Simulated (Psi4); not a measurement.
# A workflow on SiHF2 (SMILES F[SiH]F), part 2 of 3

Psi4 1.11. The steps go on from the part before.

**3. The singlet cation: the energy at B3LYP/def2-SVP (density fitting) (run 2)**

Contents of f2hsi.xyz:

```xyz
4
F2HSi
F      1.298410     0.624776    -0.410381
Si    -0.027585    -0.306111    -0.308215
F     -1.306427     0.691713    -0.243713
H      0.036444    -1.054469     0.993031
```

Contents of job.py:

```python
import psi4

psi4.set_memory('1600 MB')
psi4.set_num_threads(1)
psi4.core.set_output_file('f2hsi.out', False)

with open('f2hsi.xyz') as f:
    atoms = ''.join(f.readlines()[2:])
molecule = psi4.geometry('1 1\n' + atoms + '')

psi4.set_options({
    'basis': 'def2-SVP',
})

energy_value = psi4.energy("b3lyp", molecule=molecule)
print(f'b3lyp energy: {energy_value:.10f} Eh')
```

Command:

```console
$ python job.py
```

f2hsi.out, cut to the lines that bear on the results:

```text
[...]
  Running in c1 symmetry.
[...]
  Nuclear repulsion =  107.264503037520058
[...]
  Multiplicity = 1
[...]
  Nalpha       = 16
  Nbeta        = 16
[...]
    Number of basis functions: 51
[...]
   @DF-RKS iter   1:  -489.13848718608227   -2.25221e-02   9.76880e-03 ADIIS/DIIS
[...]
   @DF-RKS iter   7:  -489.24441074190383   -5.66739e-08   7.50997e-07 DIIS
[...]
  @DF-RKS Final Energy:  -489.24441074190383
   => Energetics <=
    Nuclear Repulsion Energy =            107.2645030375200577
    One-Electron Energy =                -883.7517498808265373
    Two-Electron Energy =                 321.0455376622449535
    DFT Exchange-Correlation Energy =     -33.8027015608422872
    Empirical Dispersion Energy =           0.0000000000000000
    VV10 Nonlocal Energy =                  0.0000000000000000
    Total Energy =                       -489.2444107419038346
[...]
```

The script printed:

```text
b3lyp energy: -489.2444107419 Eh
```

It took 3.6 s on 1 thread of Intel Xeon 6975P-C (Granite Rapids), shared host; peak memory 0.31 GiB.

**4. The singlet cation: a geometry optimisation at B3LYP/def2-SVP (density fitting) (run 3)**

Contents of job.inp:

```
memory 1600 mb

molecule {
  1 1
  F      1.298410     0.624776    -0.410381
  Si    -0.027585    -0.306111    -0.308215
  F     -1.306427     0.691713    -0.243713
  H      0.036444    -1.054469     0.993031
  symmetry c1
}

set globals {
  basis def2-SVP
}

e, wfn = optimize('b3lyp', return_wfn=True)
```

Command:

```console
$ psi4 job.inp job.out -n 1
```

job.out:

```text
Psi4 1.11 release

gradient() will perform analytic gradient computation.

   => Loading Basis Set <=

    Name: DEF2-SVP
    Role: ORBITAL
    Keyword: BASIS

         ---------------------------------------------------------
                                   SCF
                              RKS Reference
                        1 Threads,   1525 MiB Core
         ---------------------------------------------------------

  ==> Geometry <==

    Molecular point group: c1
    Full point group: C1

    Geometry (in Angstrom), charge = 1, multiplicity = 1:

       Center              X                  Y                   Z               Mass
    ------------   -----------------  -----------------  -----------------  -----------------
         F            1.311657296257     0.395094516723    -0.111062067125    18.998403162730
         SI          -0.014337703743    -0.535792483277    -0.008896067125    27.976926534650
         F           -1.293179703743     0.462031516723     0.055605932875    18.998403162730
         H            0.049691296257    -1.284150483277     1.292349932875     1.007825032230

  Running in c1 symmetry.

  Rotational constants: A =      0.91626  B =      0.25457  C =      0.20634 [cm^-1]
  Rotational constants: A =  27468.84451  B =   7631.71288  C =   6185.96234 [MHz]
  Nuclear repulsion =  107.264503037520058

  Charge       = 1
  Multiplicity = 1
  Electrons    = 32
  Nalpha       = 16
  Nbeta        = 16

  ==> Algorithm <==

  SCF Algorithm Type is DF.
  DIIS enabled.
  MOM disabled.
  Fractional occupation disabled.
  Guess Type is SAD.
  Energy threshold   = 1.00e-08
  Density threshold  = 1.00e-08
  Integral threshold = 1.00e-12

  ==> Primary Basis <==

  Basis Set: DEF2-SVP
    Blend: DEF2-SVP
    Number of shells: 23
    Number of basis functions: 51
    Number of Cartesian functions: 54
    Spherical Harmonics?: true
    Max angular momentum: 2

  ==> DFT Potential <==

   => LibXC <=

    Version 7.1.2

   => Composite Functional: B3LYP <=

    B3LYP Hyb-GGA Exchange-Correlation Functional

    Deriv               =              1
    GGA                 =           TRUE
    Meta                =          FALSE

    Exchange Hybrid     =           TRUE
    MP2 Hybrid          =          FALSE

   => Exchange Functionals <=

    0.0800   Slater exchange
    0.7200         Becke 88

   => Exact (HF) Exchange <=

    0.2000               HF

   => Correlation Functionals <=

    0.1900   Vosko, Wilk & Nusair (VWN5_RPA)
    0.8100   Lee, Yang & Parr

   => LibXC Density Thresholds  <==

    XC_HYB_GGA_XC_B3LYP:  1.00E-15

   => Molecular Quadrature <=

    Radial Scheme          =       TREUTLER
    Pruning Scheme         =           NONE
    Nuclear Scheme         =       TREUTLER

    Blocking Scheme        =         OCTREE
    BS radius alpha        =              1
    Pruning alpha          =              1
    Radial Points          =             75
    Spherical Points       =            302
    Total Points           =          87330
    Total Blocks           =            698
    Max Points             =            256
    Max Functions          =             50
    Weights Tolerance      =       1.00E-15

   => Loading Basis Set <=

    Name: (DEF2-SVP AUX)
    Role: JKFIT
    Keyword: DF_BASIS_SCF

  ==> Integral Setup <==

  DFHelper Memory: AOs need 0.007 GiB; user supplied 1.012 GiB.
  SCF_SUBTYPE=INCORE selected. In-core MEM_DF algorithm will be used.
  Using in-core AOs.

  ==> MemDFJK: Density-Fitted J/K Matrices <==

    J tasked:                   Yes
    K tasked:                   Yes
    wK tasked:                   No
    Memory [MiB]:              1036
    Algorithm:                 Core
    Schwarz Cutoff:           1E-12
    Mask sparsity (%):       0.8458
    Fitting Condition:        1E-10

   => Auxiliary Basis Set <=

  Basis Set: (DEF2-SVP AUX)
    Blend: DEF2-UNIVERSAL-JKFIT
    Number of shells: 94
    Number of basis functions: 300
    Number of Cartesian functions: 361
    Spherical Harmonics?: true
    Max angular momentum: 4

  Cached 100.0% of DFT collocation blocks in 0.106 [GiB].

  Minimum eigenvalue in the overlap matrix is 3.7392081232E-02.
  Reciprocal condition number of the overlap matrix is 1.0901215200E-02.
    Using symmetric orthogonalization.

  ==> Pre-Iterations <==

  SCF Guess: Superposition of Atomic Densities via on-the-fly atomic UHF (no occupation information).

   -------------------------
    Irrep   Nso     Nmo
   -------------------------
     A         51      51
   -------------------------
    Total      51      51
   -------------------------

  ==> Iterations <==

                           Total Energy        Delta E     RMS |[F,P]|

   @DF-RKS iter SAD:  -489.11596512679921   -4.89116e+02   0.00000e+00
   @DF-RKS iter   1:  -489.13848718608227   -2.25221e-02   9.76880e-03 ADIIS/DIIS
   @DF-RKS iter   2:  -488.72201893216078    4.16468e-01   2.32333e-02 ADIIS/DIIS
   @DF-RKS iter   3:  -489.24237483745594   -5.20356e-01   1.30103e-03 ADIIS/DIIS
   @DF-RKS iter   4:  -489.24423927657023   -1.86444e-03   3.14758e-04 ADIIS/DIIS
   @DF-RKS iter   5:  -489.24440120042357   -1.61924e-04   7.96006e-05 DIIS
   @DF-RKS iter   6:  -489.24441068522992   -9.48481e-06   5.72699e-06 DIIS
   @DF-RKS iter   7:  -489.24441074190383   -5.66739e-08   7.50997e-07 DIIS
   @DF-RKS iter   8:  -489.24441074242048   -5.16650e-10   1.57161e-07 DIIS
   @DF-RKS iter   9:  -489.24441074243578   -1.52909e-11   1.14827e-07 DIIS
   @DF-RKS iter  10:  -489.24441074244777   -1.19940e-11   2.03634e-08 DIIS
   @DF-RKS iter  11:  -489.24441074244760    1.70530e-13   2.22717e-09 DIIS
  Energy and wave function converged.

[... 35 lines left out ...]
    Nuclear Repulsion Energy =            107.2645030375200577
[... 3 lines left out ...]
    Empirical Dispersion Energy =           0.0000000000000000
[... 17 lines left out ...]
 Dipole Y            :          0.1025522           -2.0241063           -1.9215541
[... 121 lines left out ...]
	Measures of convergence in internal coordinates in au.
[... 141 lines left out ...]
                           Total Energy        Delta E     RMS |[F,P]|
[... 4 lines left out ...]
   @DF-RKS iter   3:  -489.26595344690094   -7.35409e-05   1.48191e-04 ADIIS/DIIS
[... 3 lines left out ...]
   @DF-RKS iter   7:  -489.26597358393440   -1.11658e-09   6.69046e-08 DIIS
[... 14 lines left out ...]
  @DF-RKS Final Energy:  -489.26597358394400
[... 6 lines left out ...]
    DFT Exchange-Correlation Energy =     -33.8340120917525127
[... 17 lines left out ...]
 Dipole X            :         -0.0709587            0.0339721           -0.0369865
[... 89 lines left out ...]
	                                 ==> Convergence Check <==
[... 75 lines left out ...]
    Weights Tolerance      =       1.00E-15
[... 34 lines left out ...]
   @DF-RKS iter   2:  -489.28233315329362   -2.04411e-04   2.90201e-04 ADIIS/DIIS
[... 3 lines left out ...]
   @DF-RKS iter   6:  -489.28241242097937   -1.11999e-08   3.06130e-07 DIIS
[... 9 lines left out ...]
    Final Occupation by Irrep:
[... 11 lines left out ...]
    Two-Electron Energy =                 324.6751954545640615
[... 3 lines left out ...]
    Total Energy =                       -489.2824124212052652
[... 58 lines left out ...]
    Weights Tolerance      =       1.00E-15
[... 54 lines left out ...]
	  Convergence Criteria     1.00e-06 *    3.00e-04 *             o    1.20e-03 *             o
[... 106 lines left out ...]
   @DF-RKS iter   1:  -489.28805346075438   -1.92144e-02   2.95943e-04 ADIIS/DIIS
[... 3 lines left out ...]
   @DF-RKS iter   5:  -489.28819737529830   -1.17575e-07   2.09894e-06 DIIS
[... 3 lines left out ...]
  Energy and wave function converged.
[... 17 lines left out ...]
    One-Electron Energy =                -890.6261865574015246
[... 3 lines left out ...]
    VV10 Nonlocal Energy =                  0.0000000000000000
[... 17 lines left out ...]
 Dipole Z            :         -0.7676123            1.4880126            0.7204004
[... 94 lines left out ...]
	   Step    Total Energy     Delta E     Max Force     RMS Force      Max Disp      RMS Disp
[... 101 lines left out ...]
   @DF-RKS iter   0:  -489.27472421815202   -4.89275e+02   1.53314e-03
[... 3 lines left out ...]
   @DF-RKS iter   4:  -489.28914096770905   -2.31659e-06   6.06969e-06 DIIS
[... 3 lines left out ...]
  Energy and wave function converged.
[... 17 lines left out ...]
    One-Electron Energy =                -889.8250012368441730
[... 3 lines left out ...]
    VV10 Nonlocal Energy =                  0.0000000000000000
[... 17 lines left out ...]
 Dipole Z            :         -0.6551797            1.5125761            0.8573963
[... 94 lines left out ...]
	   Step    Total Energy     Delta E     Max Force     RMS Force      Max Disp      RMS Disp
[... 90 lines left out ...]
   @DF-RKS iter   0:  -489.28715049891190   -4.89287e+02   2.14337e-04
[... 3 lines left out ...]
   @DF-RKS iter   4:  -489.28915941007403   -1.13192e-08   1.44691e-06 DIIS
[... 9 lines left out ...]
    Final Occupation by Irrep:
[... 11 lines left out ...]
    Two-Electron Energy =                 323.8076239422284175
[... 3 lines left out ...]
    Total Energy =                       -489.2891594118985950
[... 58 lines left out ...]
    Weights Tolerance      =       1.00E-15
[... 54 lines left out ...]
	  Convergence Criteria     1.00e-06 *    3.00e-04 *             o    1.20e-03 *             o
[... 73 lines left out ...]
   @DF-RKS iter   2:  -489.28915987190453   -3.81590e-09   2.87437e-06 DIIS
[... 3 lines left out ...]
  Energy and wave function converged.
[... 11 lines left out ...]
       1A    -66.553120     2A    -24.996441     3A    -24.996377
       4A     -5.710576     5A     -4.077205     6A     -4.072481
       7A     -4.068572     8A     -1.491646     9A     -1.474564
      10A     -0.863334    11A     -0.791669    12A     -0.774258
      13A     -0.757185    14A     -0.730281    15A     -0.720311
      16A     -0.706628

    Virtual:

      17A     -0.355293    18A     -0.319421    19A     -0.216147
      20A     -0.122502    21A     -0.053216    22A      0.085819
      23A      0.099935    24A      0.140285    25A      0.154619
[... 8 lines of this table left out ...]
      50A      3.221555    51A      3.357683

    Final Occupation by Irrep:
              A
    DOCC [    16 ]
    NA   [    16 ]
    NB   [    16 ]

  @DF-RKS Final Energy:  -489.28915987951137

   => Energetics <=

    Nuclear Repulsion Energy =            110.4143740996517096
    One-Electron Energy =                -889.6359040420693418
    Two-Electron Energy =                 323.7919225169758306
    DFT Exchange-Correlation Energy =     -33.8595524540695578
    Empirical Dispersion Energy =           0.0000000000000000
    VV10 Nonlocal Energy =                  0.0000000000000000
    Total Energy =                       -489.2891598795113737

Computation Completed

Properties will be evaluated at   0.000000,   0.000000,   0.000000 [a0]

Properties computed using the SCF density matrix

 Multipole Moments:

 ------------------------------------------------------------------------------------
     Multipole            Electronic (a.u.)      Nuclear  (a.u.)        Total (a.u.)
 ------------------------------------------------------------------------------------

 L = 1.  Multiply by 2.5417464519 to convert [e a0] to [Debye]
 Dipole X            :         -0.0193703            0.0456378            0.0262675
 Dipole Y            :          0.8450113           -1.9925832           -1.1475719
 Dipole Z            :         -0.6421066            1.5135223            0.8714157
 Magnitude           :                                                    1.4411719

 ------------------------------------------------------------------------------------

	total time  =          1 seconds =       0.02 minutes

         ------------------------------------------------------------
                                   SCF GRAD
         ------------------------------------------------------------

  ==> Geometry <==

    Molecular point group: c1
    Full point group: C1

    Geometry (in Angstrom), charge = 1, multiplicity = 1:

       Center              X                  Y                   Z               Mass
    ------------   -----------------  -----------------  -----------------  -----------------
         F            1.317194153267     0.264689272644    -0.311570605527    18.998403162730
         SI           0.008037181557    -0.351079660774     0.266611663017    27.976926534650
         F           -1.330872070290     0.332736942310    -0.142136382442    18.998403162730
         H            0.034731171530    -1.516150289535     1.151721110885     1.007825032230

  Nuclear repulsion =  110.414374099651710

   => Molecular Quadrature <=

    Radial Scheme          =       TREUTLER
    Pruning Scheme         =           NONE
    Nuclear Scheme         =       TREUTLER

    Blocking Scheme        =         OCTREE
    BS radius alpha        =              1
    Pruning alpha          =              1
    Radial Points          =             75
    Spherical Points       =            302
    Total Points           =          87165
    Total Blocks           =            703
    Max Points             =            256
    Max Functions          =             50
    Weights Tolerance      =       1.00E-15

  -Total Gradient:
     Atom            X                  Y                   Z
    ------   -----------------  -----------------  -----------------
       1       -0.000014650981    -0.000080978156     0.000068269307
       2        0.000002489609    -0.000152848339     0.000100169275
       3        0.000019057586    -0.000081841182     0.000066110071
       4        0.000002699637    -0.000101959681     0.000083150085

	total time  =          0 seconds =       0.00 minutes

    			-----------------------------------------

    			 OPTKING 3.0: for geometry optimizations

    			        with contributions from

    			-----------------------------------------

	                            ===> Fragment 1 <==

	 Z (Atomic Numbers)          Masses                          Geom
	       9.000000            18.998403          2.48913620  0.50019023 -0.58878311
	      14.000000            27.976927          0.01518807 -0.66344441  0.50382302
	       9.000000            18.998403         -2.51498372  0.62878169 -0.26859884
	       1.000000             1.007825          0.06563240 -2.86510881  2.17643747

	 - Coordinate -           - BOHR/RAD -       - ANG/DEG -
	 R(1,2)           =         2.944190           1.557998
	 R(2,3)           =         2.944190           1.557998
	 R(2,4)           =         2.765413           1.463394
[... 5 lines of this table left out ...]
	 O(4,2,1,3)       =         0.000181           0.010386

	        --- Internal Coordinate Step in ANG or DEG, aJ/ANG or AJ/DEG ---
	-------------------------------------------------------------------------------
	           Coordinate      Previous         Force          Change          New
	           ----------      --------        ------          ------        ------
	               R(1,2)       1.55800        0.00001       -0.00000       1.55800
	               R(2,3)       1.55800        0.00001       -0.00000       1.55800
	               R(2,4)       1.46339       -0.00000       -0.00000       1.46339
[... 5 lines of this table left out ...]
	           O(4,2,1,3)       0.01039       -0.00000       -0.00799       0.00240
	-------------------------------------------------------------------------------

	                                 ==> Convergence Check <==

	Measures of convergence in internal coordinates in au.

	Criteria marked as inactive (o), active & met (*), and active & unmet ( ).

	----------------------------------------------------------------------------------------------
	   Step    Total Energy     Delta E     Max Force     RMS Force      Max Disp      RMS Disp
	----------------------------------------------------------------------------------------------
	  Convergence Criteria     1.00e-06 *    3.00e-04 *             o    1.20e-03 *             o
	----------------------------------------------------------------------------------------------
	     7    -489.28915988   -4.68e-07 *    6.04e-05 *    2.48e-05 o    4.64e-04 *    2.07e-04 o  ~
	----------------------------------------------------------------------------------------------

Next Geometry in Ang
	Fragment 1 (Ang)

	    F   1.3173841687   0.2645511960  -0.3115034825
	   Si   0.0080380004  -0.3509239615   0.2665620129
	    F  -1.3310587982   0.3326085473  -0.1420451541
	    H   0.0347270652  -1.5160395172   1.1516124096

    Final optimized geometry and variables:
    Molecular point group: c1
    Full point group: C1

    Geometry (in Angstrom), charge = 1, multiplicity = 1:

    F            1.317194153267     0.264689272644    -0.311570605527
    SI           0.008037181557    -0.351079660774     0.266611663017
    F           -1.330872070290     0.332736942310    -0.142136382442
    H            0.034731171530    -1.516150289535     1.151721110885

    Psi4 run time: 0:00:12.99

[set-up sections that repeat, and orbital energies of the middle runs, are left out above]
```

The script printed:

```text
Optimizer: Optimization complete!
```

Run time: 14 s. Hardware: 1 thread of Intel Xeon 6975P-C (Granite Rapids), shared host; peak memory 0.35 GiB.

Step by step:

```csv
step,energy from the first frame kept (eV),largest force (eV/Å)
0,0.0000,5.0537
1,-0.5868,3.1889
2,-1.0341,1.4465
3,-1.1915,0.5723
4,-1.2172,0.0686
5,-1.2177,0.0122
6,-1.2177,0.0094
```

After the run. Bond lengths: F1–Si2 1.558 Å, Si2–F3 1.558 Å, Si2–H4 1.463 Å. Angles: F1–Si2–F3 116.8°, F1–Si2–H4 121.6°, F3–Si2–H4 121.6°.

(Part 2 of 3 ends here.)
